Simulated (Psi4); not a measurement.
# M06-2X/6-31G(d) (density fitting with cc-pvdz-jkfit, spherical functions, sweep point 2) run of C2H4F− (SMILES C[CH-]F)

Aim: the vertical ionisation energy of C2H4F− at M06-2X/6-31G* (density fitting with cc-pvdz-jkfit, spherical functions, sweep point 2), from 2 runs. 

Program for the calculation: Psi4 1.11.

### Step 1. Starting point

C2H4F−: 7 atoms, total charge -1, spin state singlet. As SMILES, `C[CH-]F`. The shape is that of a GFN2-xTB optimisation.

Bond lengths: C1–C2 1.534 Å, C2–F3 1.512 Å, C1–H4 1.112 Å, C1–H5 1.097 Å, C1–H6 1.097 Å, C2–H7 1.137 Å. Angles: C1–C2–F3 104.2°, C1–C2–H7 105.5°, F3–C2–H7 100.0°, C2–C1–H4 116.8°, C2–C1–H5 108.1°, C2–C1–H6 110.3°, H4–C1–H5 107.2°, H4–C1–H6 106.6°, H5–C1–H6 107.5°.

### Step 2. The energy at M06-2X/6-31G(d) (density fitting with cc-pvdz-jkfit, spherical functions, sweep point 2)

File input.inp:

```
memory 1600 mb

molecule m {
  -1 1
  C     -0.493040     0.360290    -0.091850
  C      0.969020    -0.047280     0.128740
  F      0.898020    -1.118910     1.193240
  H     -1.211500    -0.457090    -0.321760
  H     -0.527430     1.067250    -0.930470
  H     -0.880610     0.878910     0.794150
  H      1.245550    -0.683170    -0.772050
  symmetry c1
}

set globals {
  puream               true
  scf_type             df
  dft_radial_points    99
  dft_spherical_points 590
  df_basis_scf         cc-pvdz-jkfit
}

energy("m06-2x/6-31G*")
```

Launch:

```console
$ psi4 input.inp input.out -n 1
```

input.out, shortened:

```text
[...]
  Running in c1 symmetry.
[...]
  Nuclear repulsion =   69.247302818549116
[...]
  Multiplicity = 1
[...]
  Nalpha       = 13
  Nbeta        = 13
[...]
   @DF-RKS iter   1:  -178.08017132938841   -5.86496e-01   1.16693e-02 DIIS/ADIIS
[...]
   @DF-RKS iter   9:  -178.27095449024185   -3.38727e-09   2.27679e-07 DIIS
[...]
    Orbital Energies [Eh]
    ---------------------
    Doubly Occupied:
       1A    -24.916749     2A    -10.305711     3A    -10.275748
       4A     -0.987107     5A     -0.584292     6A     -0.404527
       7A     -0.271985     8A     -0.251356     9A     -0.221058
      10A     -0.202681    11A     -0.178647    12A     -0.114366
      13A      0.053709
[...]
  @DF-RKS Final Energy:  -178.27095449024185
   => Energetics <=
    Nuclear Repulsion Energy =             69.2473028185491160
    One-Electron Energy =                -388.5977276760869472
    Two-Electron Energy =                 152.1344583199986289
    DFT Exchange-Correlation Energy =     -11.0549879527026267
    Empirical Dispersion Energy =           0.0000000000000000
    VV10 Nonlocal Energy =                  0.0000000000000000
    Total Energy =                       -178.2709544902418486
[...]
 Multipole Moments:
 ------------------------------------------------------------------------------------
     Multipole            Electronic (a.u.)      Nuclear  (a.u.)        Total (a.u.)
 ------------------------------------------------------------------------------------
 L = 1.  Multiply by 2.5417464519 to convert [e a0] to [Debye]
 Dipole X            :          2.6482166           -3.4115633           -0.7633468
 Dipole Y            :         -3.0705028            2.8069711           -0.2635317
 Dipole Z            :          3.5904852           -3.5841157            0.0063695
 Magnitude           :                                                    0.8075815
[...]
```

It took 25 s on 1 thread of AMD EPYC 7R43 (Zen 3), shared host; peak memory 0.88 GiB.

### Step 3. Doublet neutral C2H4F, same level

File input.dat:

```
memory 1600 MB

molecule {
  0 2
  C     -0.493040     0.360290    -0.091850
  C      0.969020    -0.047280     0.128740
  F      0.898020    -1.118910     1.193240
  H     -1.211500    -0.457090    -0.321760
  H     -0.527430     1.067250    -0.930470
  H     -0.880610     0.878910     0.794150
  H      1.245550    -0.683170    -0.772050
  units angstrom
  symmetry c1
}

set {
  basis 6-31G*
  reference uks
  puream true
  scf_type df
  dft_radial_points 99
  dft_spherical_points 590
  df_basis_scf cc-pvdz-jkfit
  maxiter 150
}

result, w = energy("m06-2x", return_wfn=True)
```

Launch:

```console
$ psi4 -i input.dat -o output.dat -n 1
```

output.dat, shortened:

```text
[...]
  Running in c1 symmetry.
[...]
  Nuclear repulsion =   69.247302818549116
[...]
  Multiplicity = 2
[...]
  Nalpha       = 13
  Nbeta        = 12
[...]
   @DF-UKS iter   2:  -178.20945407840941   -3.21399e-02   7.19692e-03 ADIIS/DIIS
[...]
   @DF-UKS iter  10:  -178.26869070263564   -1.11580e-08   4.83620e-07 DIIS
[...]
   @S^2 Observed:                7.539083759E-01
[...]
  @DF-UKS Final Energy:  -178.26869070263564
   => Energetics <=
    Nuclear Repulsion Energy =             69.2473028185491160
    One-Electron Energy =                -381.5239975896354281
    Two-Electron Energy =                 144.8854958774518877
    DFT Exchange-Correlation Energy =     -10.8774918090011834
    Empirical Dispersion Energy =           0.0000000000000000
    VV10 Nonlocal Energy =                  0.0000000000000000
    Total Energy =                       -178.2686907026356380
[...]
 Multipole Moments:
 ------------------------------------------------------------------------------------
     Multipole            Electronic (a.u.)      Nuclear  (a.u.)        Total (a.u.)
 ------------------------------------------------------------------------------------
 L = 1.  Multiply by 2.5417464519 to convert [e a0] to [Debye]
 Dipole X            :          3.1032918           -3.4115633           -0.3082715
 Dipole Y            :         -2.3957928            2.8069711            0.4111782
 Dipole Z            :          2.9186026           -3.5841157           -0.6655131
 Magnitude           :                                                    0.8408368
[...]
```

It took 40 s on 1 thread of AMD EPYC 7R43 (Zen 3), shared host; peak memory 0.88 GiB.

### Step 4. What came out

At M06-2X/6-31G* (density fitting with cc-pvdz-jkfit, spherical functions, sweep point 2):

```
                                                 quantity          value
                             singlet C2H4F−: total energy  -178.27095 Eh
                              singlet C2H4F−: HOMO energy        1.46 eV
                              singlet C2H4F−: LUMO energy        9.75 eV
                            singlet C2H4F−: HOMO–LUMO gap        8.28 eV
                      doublet neutral C2H4F: total energy  -178.26869 Eh
                     doublet neutral C2H4F: dipole moment         2.14 D
doublet neutral C2H4F: HOMO energy (highest over α and β)       -8.95 eV
 doublet neutral C2H4F: LUMO energy (lowest over α and β)       -1.03 eV
                              doublet neutral C2H4F: ⟨S²⟩          0.754
      vertical ionisation energy (to the doublet neutral)       0.062 eV
```

Removing an electron at fixed nuclei costs 0.06 eV (5.9 kJ/mol). The negative HOMO energy of the first species, -1.46 eV, lies 1.52 eV below that difference. The HOMO of this anion lies above zero, so its frontier levels hang on the basis. The HOMO (singlet C2H4F−) lies at positive energy, 1.46 eV: either the electron is unbound or self-interaction and a compact basis push the level up; values depend on the basis.
